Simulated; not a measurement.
# C2H5NO3: the cost of one run

Program: an electronic-structure code. Level of theory: the levels named in each step. These are calculated values, not measurements.

## Step 1: Starting point

Bond lengths: N1–C2 1.325 Å, C2–O3 1.219 Å, O4–C5 1.208 Å, C5–O6 1.292 Å, N1–H7 1.028 Å, N1–H8 1.004 Å, C2–H9 1.102 Å, C5–H10 1.103 Å, O6–H11 1.020 Å. Angles: N1–C2–O3 124.8°, N1–C2–H9 114.6°, O3–C2–H9 120.6°, C2–N1–H7 118.8°, C2–N1–H8 121.9°, H7–N1–H8 119.3°, O4–C5–O6 127.3°, O4–C5–H10 121.5°, O6–C5–H10 111.2°, C5–O6–H11 113.8°.

Structure file:

```xyz
11

N     1.6368    0.5011   -0.7334
C     0.7845    1.4866   -0.9742
O    -0.3847    1.4950   -0.6285
O     0.3729   -1.5508    0.6675
C    -0.7958   -1.4445    0.9548
O    -1.5799   -0.4535    0.6872
H     1.3057   -0.3249   -0.2195
H     2.5924    0.5388   -1.0394
H     1.2113    2.3375   -1.5290
H    -1.3287   -2.2381    1.5060
H    -1.1260    0.3054    0.1783
```

## Step 2: A rough first relaxation, PBE-D4/def2-SVP

This run stands in another session on the same molecule. It ended at:

```xyz
11

N     1.6387    0.4858   -0.7270
C     0.7705    1.4776   -0.9663
O    -0.4234    1.4900   -0.6201
O     0.3937   -1.5701    0.6676
C    -0.7960   -1.4400    0.9529
O    -1.5776   -0.4242    0.6758
H     1.3038   -0.3606   -0.2052
H     2.6028    0.5612   -1.0491
H     1.1971    2.3501   -1.5280
H    -1.3489   -2.2378    1.5139
H    -1.0721    0.3205    0.1551
```

## Step 3: Relaxation, HF/STO-3G

File input.yaml:

```yaml
crystal:
  periodic: [false, false, false]
  atoms:
    - { symbol: "N", position_ang: [1.63873929, 0.48579427, -0.72696379] }
    - { symbol: C, position_ang: [0.77046462, 1.47764869, -0.9662877] }
    - { symbol: O, position_ang: [-0.42335286, 1.48998454, -0.62013012] }
    - { symbol: O, position_ang: [0.39373033, -1.57009502, 0.66756247] }
    - { symbol: C, position_ang: [-0.796049, -1.44001289, 0.95290997] }
    - { symbol: O, position_ang: [-1.57756299, -0.42416613, 0.6758168] }
    - { symbol: H, position_ang: [1.30375199, -0.36058862, -0.20517125] }
    - { symbol: H, position_ang: [2.60284057, 0.56122705, -1.04914096] }
    - { symbol: H, position_ang: [1.19706719, 2.35005036, -1.5280476] }
    - { symbol: H, position_ang: [-1.34893009, -2.23777885, 1.51393677] }
    - { symbol: H, position_ang: [-1.07210904, 0.3205166, 0.15513541] }
basis:
  gaussian: { orbitals: STO-3G }
hamiltonian:
  xc: hf
relax:
  f_tol: 0.002
  max_steps: 150
```

Command:

```
$ dft run input.yaml --threads 4 --pin off --max-ram 10240MiB --backend cpu --events-out ev --progress --plain --runs-dir out
```

Q: Estimate wall time and peak memory on 4 threads of Arm Neoverse N1, shared host.

About 6.1 s, with a peak of 0.11 GiB.
